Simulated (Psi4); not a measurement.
# TPSSh/aug-cc-pVDZ run of BH5S (B(H2S)H3)

What is the energy change on altering one bond length of BH5S (B(H2S)H3) at TPSSh/aug-cc-pVDZ? Input form: a Python script.

The results are computed with Psi4 1.11.

2 further runs of the same task are left out: 2 set aside as unsound or not needed.

**1. The molecule**

BH5S has 7 atoms, charge 0, and is taken as a singlet. As SMILES, `[H]B([H])([H])<-S`. The coordinates come from a GFN2-xTB relaxation.

Bond lengths: B1–S2 2.040 Å, S2–H3 1.336 Å, S2–H4 1.337 Å, B1–H5 1.181 Å, B1–H6 1.184 Å, B1–H7 1.181 Å. Angles: B1–S2–H3 98.0°, B1–S2–H4 98.0°, S2–B1–H5 102.5°, S2–B1–H6 103.4°, S2–B1–H7 102.5°, H3–S2–H4 92.0°, H5–B1–H6 115.4°, H5–B1–H7 114.9°, H6–B1–H7 115.4°.

**2. Energy and forces at TPSSh/aug-cc-pVDZ**

Input file job.py:

```python
import psi4

psi4.set_memory('1600 MB')
psi4.set_num_threads(1)
psi4.core.set_output_file('psi4.out', False)

mol = psi4.geometry("""
0 1
B      0.127630    -0.217240    -0.817090
S      0.134050    -0.231310     1.222430
H      0.506250     1.037510     1.415020
H     -1.154430     0.067690     1.414850
H      1.280190    -0.216980    -1.075620
H     -0.453000     0.779570    -1.081760
H     -0.440700    -1.219250    -1.077830
symmetry c1
""")

psi4.set_options({
    'basis': 'aug-cc-pVDZ',
    'reference': 'rks',
    'puream': True,
    'e_convergence': 1e-09,
    'd_convergence': 1e-08,
    'scf_type': 'pk',
    'dft_radial_points': 99,
    'dft_spherical_points': 590,
})

e_tot, wfn = psi4.gradient("tpssh", molecule=mol, return_wfn=True)
psi4.oeprop(wfn, "DIPOLE", "WIBERG_LOWDIN_INDICES", "MULLIKEN_CHARGES")
print('gradient / Eh bohr^-1')
print(e_tot.np.round(6))
print(f'energy = {wfn.energy():.10f} Eh')
for k, v in sorted(psi4.core.scalar_variables().items()):
    print(f'{k:45s} {v:18.10f}')
```

On the command line:

```
$ python job.py
```

psi4.out:

```text
[...]
  Running in c1 symmetry.
[...]
  Nuclear repulsion =   54.189536805307483
[...]
  Multiplicity = 1
[...]
  Nalpha       = 13
  Nbeta        = 13
[...]
    Number of basis functions: 95
[...]
   @RKS iter   1:  -425.81550680541255   -1.67484e-01   5.89154e-03 ADIIS/DIIS
[...]
   @RKS iter  10:  -426.05151796912418   -3.53566e-11   6.01508e-09 DIIS
[...]
    Orbital Energies [Eh]
    ---------------------
    Doubly Occupied:
       1A    -88.810493     2A     -7.943000     3A     -6.647611
       4A     -5.893484     5A     -5.890592     6A     -5.885021
       7A     -0.791419     8A     -0.493481     9A     -0.483294
      10A     -0.405264    11A     -0.317616    12A     -0.293231
      13A     -0.285001
[...]
  @RKS Final Energy:  -426.05151796912418
   => Energetics <=
    Nuclear Repulsion Energy =             54.1895368053074833
    One-Electron Energy =                -692.7151945890598199
    Two-Electron Energy =                 241.0463669269130662
    DFT Exchange-Correlation Energy =     -28.5722271122849563
    Empirical Dispersion Energy =           0.0000000000000000
    VV10 Nonlocal Energy =                  0.0000000000000000
    Total Energy =                       -426.0515179691242338
[...]
  -Total Gradient:
     Atom            X                  Y                   Z
    ------   -----------------  -----------------  -----------------
       1        0.001001571652    -0.001730606725    -0.000615167590
       2       -0.006153211682     0.010832500696     0.004484971924
       3       -0.004156137510    -0.010263722295    -0.003841732888
       4        0.010778564512    -0.001378014164    -0.003781543191
       5       -0.014637864871     0.000448573365     0.000751706245
       6        0.006338093730    -0.010919519652     0.002230679015
       7        0.006829624770     0.013009855039     0.000770396341
[...]
 Multipole Moments:
 ------------------------------------------------------------------------------------
     Multipole            Electronic (a.u.)      Nuclear  (a.u.)        Total (a.u.)
 ------------------------------------------------------------------------------------
 L = 1.  Multiply by 2.5417464519 to convert [e a0] to [Debye]
 Dipole X            :          0.5504322           -0.7884651           -0.2380329
 Dipole Y            :         -0.9472679            1.3525114            0.4052436
 Dipole Z            :          3.2678374           -1.8924657            1.3753717
 Magnitude           :                                                    1.4534543
[...]
  Mulliken Charges: (a.u.)
   Center  Symbol    Alpha    Beta     Spin     Total
       1     B     3.40555  3.40555  0.00000 -1.81111
       2     S     8.10620  8.10620  0.00000 -0.21239
       3     H     0.42115  0.42115  0.00000  0.15770
       4     H     0.42096  0.42096  0.00000  0.15809
       5     H     0.23117  0.23117  0.00000  0.53766
       6     H     0.18418  0.18418  0.00000  0.63165
       7     H     0.23079  0.23079  0.00000  0.53842
   Total alpha = 13.00000, Total beta = 13.00000, Total charge = -0.00000
  Wiberg Bond Indices using Orthogonal Lowdin Orbitals:
[...]
```

Standard output:

```text
gradient / Eh bohr^-1
[[ 0.001002 -0.001731 -0.000615]
 [-0.006153  0.010833  0.004485]
 [-0.004156 -0.010264 -0.003842]
 [ 0.010779 -0.001378 -0.003782]
 [-0.014638  0.000449  0.000752]
 [ 0.006338 -0.01092   0.002231]
 [ 0.00683   0.01301   0.00077 ]]
energy = -426.0515179691 Eh
CURRENT ENERGY                                   -426.0515179691
CURRENT REFERENCE ENERGY                         -426.0515179691
DD SOLVATION ENERGY                                 0.0000000000
DFT FUNCTIONAL TOTAL ENERGY                      -426.0515179691
DFT TOTAL ENERGY                                 -426.0515179691
DFT VV10 ENERGY                                     0.0000000000
DFT XC ENERGY                                     -28.5722271123
GRID ELECTRONS ALPHA                               13.0000004385
GRID ELECTRONS BETA                                13.0000004385
GRID ELECTRONS TOTAL                               26.0000008770
NUCLEAR REPULSION ENERGY                           54.1895368053
ONE-ELECTRON ENERGY                              -692.7151945891
PCM POLARIZATION ENERGY                             0.0000000000
PE ENERGY                                           0.0000000000
SCF ITERATION ENERGY                             -426.0515179691
SCF ITERATIONS                                     10.0000000000
SCF TOTAL ENERGY                                 -426.0515179691
TWO-ELECTRON ENERGY                               241.0463669269
XC GRID RADIAL POINTS                              99.0000000000
XC GRID SPHERICAL POINTS                          590.0000000000
XC GRID TOTAL POINTS                           393453.0000000000
```

Run time: 74 s. Hardware: 1 thread of Intel Xeon Platinum 8488C (Sapphire Rapids), shared host; peak memory 0.95 GiB.

**3. The distorted shape, same level**

Input file calc.py:

```python
import psi4

psi4.set_memory(1600000000)
psi4.set_num_threads(1)
psi4.core.set_output_file('run.log', False)

geom = psi4.geometry("""
B      0.122494    -0.205984    -2.448664
S      0.134050    -0.231310     1.222430
H      0.506250     1.037510     1.415020
H     -1.154430     0.067690     1.414850
H      1.275054    -0.205724    -2.707194
H     -0.458136     0.790826    -2.713334
H     -0.445836    -1.207994    -2.709404
symmetry c1
no_reorient
no_com
""")

psi4.set_options({
    'reference': 'rks',
    'puream': True,
    'e_convergence': 1e-09,
    'd_convergence': 1e-08,
    'scf_type': 'pk',
    'dft_radial_points': 99,
    'dft_spherical_points': 590,
})

e_tot, wfn = psi4.gradient('tpssh/aug-cc-pVDZ', return_wfn=True)
psi4.oeprop(wfn, 'LOWDIN_CHARGES', 'MAYER_INDICES', 'QUADRUPOLE', title='TPSSH')
print('gradient / Eh bohr^-1')
print(e_tot.np.round(6))
print(f'energy = {wfn.energy():.10f} Eh')
for k, v in sorted(psi4.core.scalar_variables().items()):
    print(f'{k:45s} {v:18.10f}')
```

On the command line:

```
$ python calc.py
```

run.log:

```text
[...]
  Running in c1 symmetry.
[...]
  Nuclear repulsion =   40.196306602234280
[...]
  Multiplicity = 1
[...]
  Nalpha       = 13
  Nbeta        = 13
[...]
    Number of basis functions: 95
[...]
   @RKS iter   1:  -425.90656989791756   -6.02763e-01   3.93976e-03 DIIS/ADIIS
[...]
   @RKS iter  10:  -426.01696491599893   -1.02318e-12   6.15041e-09 DIIS
[...]
    Orbital Energies [Eh]
    ---------------------
    Doubly Occupied:
       1A    -88.762980     2A     -7.896400     3A     -6.710727
       4A     -5.847589     5A     -5.844194     6A     -5.837265
       7A     -0.742710     8A     -0.494650     9A     -0.447851
      10A     -0.372003    11A     -0.323826    12A     -0.323028
      13A     -0.268957
[...]
  @RKS Final Energy:  -426.01696491599893
   => Energetics <=
    Nuclear Repulsion Energy =             40.1963066022342801
    One-Electron Energy =                -665.2340948905427922
    Two-Electron Energy =                 227.5311139360286177
    DFT Exchange-Correlation Energy =     -28.5102905637189430
    Empirical Dispersion Energy =           0.0000000000000000
    VV10 Nonlocal Energy =                  0.0000000000000000
    Total Energy =                       -426.0169649159988694
[...]
  -Total Gradient:
     Atom            X                  Y                   Z
    ------   -----------------  -----------------  -----------------
       1        0.000174274250    -0.000436624269     0.046324135954
       2       -0.006410366015     0.011288310910     0.006050401638
       3       -0.003557322845    -0.009636068620    -0.001124160375
       4        0.009923714872    -0.001583695800    -0.001087384856
       5       -0.015113667659    -0.000460098185    -0.016683287990
       6        0.007087937353    -0.012170240807    -0.016834356405
       7        0.007896126308     0.012997398544    -0.016645656543
[...]
 Multipole Moments:
 ------------------------------------------------------------------------------------
     Multipole            Electronic (a.u.)      Nuclear  (a.u.)        Total (a.u.)
 ------------------------------------------------------------------------------------
 L = 1.  Multiply by 2.5417464519 to convert [e a0] to [Debye]
 Dipole X            :         -4.8942625            4.6868458           -0.2074167
 Dipole Y            :          8.3828028           -8.0286375            0.3541653
 Dipole Z            :         -3.2375306            3.8087392            0.5712086
 Magnitude           :                                                    0.7033734
 L = 2.  Multiply by 1.3450342976 to convert [e a0^2] to [Debye ang]
 Quadrupole XX       :        -30.6803604           14.2340968          -16.4462636
 Quadrupole XY       :          1.4885573           -0.9328496            0.5557077
[...]
```

Standard output:

```text
gradient / Eh bohr^-1
[[ 0.000174 -0.000437  0.046324]
 [-0.00641   0.011288  0.00605 ]
 [-0.003557 -0.009636 -0.001124]
 [ 0.009924 -0.001584 -0.001087]
 [-0.015114 -0.00046  -0.016683]
 [ 0.007088 -0.01217  -0.016834]
 [ 0.007896  0.012997 -0.016646]]
energy = -426.0169649160 Eh
CURRENT ENERGY                                   -426.0169649160
CURRENT REFERENCE ENERGY                         -426.0169649160
DD SOLVATION ENERGY                                 0.0000000000
DFT FUNCTIONAL TOTAL ENERGY                      -426.0169649160
DFT TOTAL ENERGY                                 -426.0169649160
DFT VV10 ENERGY                                     0.0000000000
DFT XC ENERGY                                     -28.5102905637
GRID ELECTRONS ALPHA                               13.0000001311
GRID ELECTRONS BETA                                13.0000001311
GRID ELECTRONS TOTAL                               26.0000002622
NUCLEAR REPULSION ENERGY                           40.1963066022
ONE-ELECTRON ENERGY                              -665.2340948905
PCM POLARIZATION ENERGY                             0.0000000000
PE ENERGY                                           0.0000000000
SCF ITERATION ENERGY                             -426.0169649160
SCF ITERATIONS                                     10.0000000000
SCF TOTAL ENERGY                                 -426.0169649160
TWO-ELECTRON ENERGY                               227.5311139360
XC GRID RADIAL POINTS                              99.0000000000
XC GRID SPHERICAL POINTS                          590.0000000000
XC GRID TOTAL POINTS                           396573.0000000000
```

It took 74 s on 1 thread of Intel Xeon Platinum 8488C (Sapphire Rapids), shared host; peak memory 0.97 GiB.

**4. Outcome**

Level: TPSSh/aug-cc-pVDZ.

| quantity | value |
| --- | --- |
| first shape: total energy | -426.05152 Eh |
| first shape: dipole moment | 3.69 D |
| first shape: HOMO energy | -7.76 eV |
| first shape: LUMO energy | -0.91 eV |
| first shape: HOMO–LUMO gap | 6.85 eV |
| first shape: largest force on an atom | 0.757 eV/Å |
| distorted shape: total energy | -426.01696 Eh |
| distorted shape: dipole moment | 1.79 D |
| distorted shape: HOMO energy | -7.32 eV |
| distorted shape: LUMO energy | -2.24 eV |
| distorted shape: HOMO–LUMO gap | 5.08 eV |
| distorted shape: largest force on an atom | 2.382 eV/Å |
| energy change with the B1–S2 bond stretched from 2.040 to 3.671 Å | 0.940 eV |

**Reading.** With the B1–S2 bond stretched from 2.040 to 3.671 Å the energy rises by 0.94 eV (21.7 kcal/mol). The first shape isn't relaxed at this level, so the change isn't measured from a minimum. The largest force (first shape) is 0.76 eV/Å: the shape isn't a stationary point for this species at this level.
